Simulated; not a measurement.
A nudged elastic band was laid between two geometries of CH6BN (9 atoms, charge 0, multiplicity 1).

Computed with RKS PBE-D4/def2-SVP.

| Item | Value |
| --- | --- |
| movable images | 5 |
| climbing image | yes |
| spring | 5.0 eV/Å² |
| optimiser | quadratic models (default) |
| start path | through a guess of the saddle point |
| force threshold | 0.05 eV/Å |
| iteration limit | 60 |
| end points | relaxed |

Image 0:

```xyz
9
Properties=species:S:1:pos:R:3
B 0.327 0.170 -0.052
C 0.679 -0.077 1.467
H -0.177 -0.397 2.098
H 1.475 -0.849 1.554
H 1.113 0.842 1.917
H 1.185 0.542 -0.842
N -0.962 -0.024 -0.566
H -1.752 -0.333 0.004
H -1.203 0.128 -1.545
```

Image 6:

```xyz
9
Properties=species:S:1:pos:R:3
B -0.951 1.697 -0.609
C 1.147 -0.360 1.513
H 0.203 -0.828 1.853
H 1.923 -0.514 2.285
H 0.986 0.724 1.356
H 1.484 -0.823 0.566
N -1.282 0.385 -0.902
H -0.831 -0.409 -0.433
H -1.995 0.128 -1.594
```

**Question.** Which bonds break or form, and what moves?

**Answer.** Bonds broken: B1–C2, B1–H6. Bonds formed: C2–H6. CH6BN becomes BH2N + CH4.

**Question.** What energy profile does the band end with?

**Answer.** The run converged. The highest image is number 2 of 0 to 6, 4.04 eV above the first end and 0.65 eV above the last; the last end lies 3.38 eV above the first. Beside the main top the profile has a ripple of under 15 meV (maxima at images 2, 5), which may be a very shallow well or noise. Neighbouring images differ by up to 4.0 eV, so the band resolves the path poorly. A vibrational analysis at the climbing image gives one clearly imaginary mode, 1040i cm⁻¹: a first-order saddle point. The orbitals stay closed-shell, which can raise the energy where a bond breaks towards radicals; this wasn't checked here.

```
image  path coordinate (Å)  energy (eV)  B1–C2 (Å)  B1–H6 (Å)  C2–H6 (Å)
    0                 0.00         0.00       1.58       1.22       2.44
    1                 1.36         0.06       1.58       1.22       2.45
    2                 2.72         4.04       2.18       1.28       1.45
    3                 4.23         3.38       3.43       2.64       1.11
    4                 5.74         3.39       3.58       2.62       1.11
    5                 7.25         3.39       4.08       3.41       1.11
    6                 8.76         3.38       3.62       3.70       1.11
```

**Question.** What is the geometry of the highest image?

**Answer.** 
```xyz
9
Properties=species:S:1:pos:R:3
B 0.192 0.642 -0.592
C 0.789 -0.006 1.397
H -0.135 0.295 1.925
H 0.844 -1.088 1.179
H 1.688 0.334 1.945
H 1.119 0.839 0.265
N -0.955 -0.138 -0.652
H -1.321 -0.781 0.059
H -1.536 -0.098 -1.492
```

The band took 35 iterations and of the order of 100 core-seconds.

Run time: 96 s on 1 thread of AMD EPYC 9R45 96-Core Processor (Zen 5) (shared host), peak memory 0.14 GiB.
